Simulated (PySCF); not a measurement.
Spectrum to structure. Computed with TDDFT CAM-B3LYP/def2-SVPD, vertical, gas phase, core orbitals frozen in the response in PySCF. Geometries: GFN2-xTB, one conformer each.

```json
{"state": "S1", "ν̃ (cm⁻¹)": "42110", "f": "0.032", "main configurations (H = HOMO, L = LUMO)": "H→L (64%), H→L+1 (10%)"}
{"state": "S2", "ν̃ (cm⁻¹)": "45530", "f": "0.046", "main configurations (H = HOMO, L = LUMO)": "H→L+2 (40%), H→L (27%), H→L+1 (21%)"}
{"state": "S3", "ν̃ (cm⁻¹)": "46780", "f": "0.088", "main configurations (H = HOMO, L = LUMO)": "H→L+1 (61%), H→L+2 (31%)"}
{"state": "S4", "ν̃ (cm⁻¹)": "51360", "f": "0.045", "main configurations (H = HOMO, L = LUMO)": "H→L+3 (78%), H→L+6 (9%)"}
{"state": "S5", "ν̃ (cm⁻¹)": "53020", "f": "0.0094", "main configurations (H = HOMO, L = LUMO)": "H→L+5 (46%), H→L+4 (38%)"}
{"state": "S6", "ν̃ (cm⁻¹)": "54240", "f": "0.024", "main configurations (H = HOMO, L = LUMO)": "H→L+4 (49%), H→L+5 (20%)"}
{"state": "S7", "ν̃ (cm⁻¹)": "55140", "f": "0.0053", "main configurations (H = HOMO, L = LUMO)": "H→L+6 (74%), H→L+3 (12%)"}
{"state": "S8", "ν̃ (cm⁻¹)": "57850", "f": "0.0082", "main configurations (H = HOMO, L = LUMO)": "H→L+7 (83%)"}
```

Triplets computed (Tamm–Dancoff): 3.84, 5.00, 5.62 eV.

Problem. Which candidate is it? All have the formula C5H8S.
A. `C1SC=CCC1`
B. `C=C1CC(C1)S`
C. `C(C)(=C=S)CC`
D. `C[C@@H]1CCC1=S`
E. `CCCC=C=S`

Solution. A. Its S1 lies at 5.22 eV; the nearest of the others has S1 at 5.50 eV. S1 is HOMO→LUMO (64%), HOMO→LUMO+1 (10%). Löwdin shares by element: HOMO sulfur 47%, carbon 42% or more; LUMO carbon 33% or more, sulfur 21% (atoms not listed hold the other 46%). At the same level the other candidates give, for their lowest levels:
- `C[C@@H]1CCC1=S`: 2.52 eV (f 0.000); 5.60 eV (f 0.215); 5.79 eV (f 0.015); 6.15 eV (f 0.076); 6.22 eV (f 0.004); T1 2.09 eV; HOMO -7.64, LUMO -0.91 eV
- `CCCC=C=S`: 2.37 eV (f 0.000); 5.54 eV (f 0.012); 5.83 eV (f 0.011); 5.92 eV (f 0.001); 6.64 eV (f 0.275); T1 2.04 eV; HOMO -7.51, LUMO -0.92 eV
- `CCC(C)=C=S`: 2.25 eV (f 0.000); 5.49 eV (f 0.024); 5.60 eV (f 0.014); 5.82 eV (f 0.000); 6.36 eV (f 0.020); T1 1.91 eV; HOMO -7.22, LUMO -0.77 eV
- `C=C1CC(S)C1`: 5.50 eV (f 0.005); 6.20 eV (f 0.028); 6.54 eV (f 0.006); 6.83 eV (f 0.298); 6.95 eV (f 0.015); T1 4.26 eV; HOMO -8.17, LUMO 0.93 eV

Run times: 5 timed runs behind this (TDDFT CAM-B3LYP/def2-SVPD; inputs of 14 atoms) needed 27 to 92 s of wall time each (median 31 s), on one thread of various Arm Neoverse and Intel Xeon processors (where recorded). Some hosts were shared, so the times are rough.
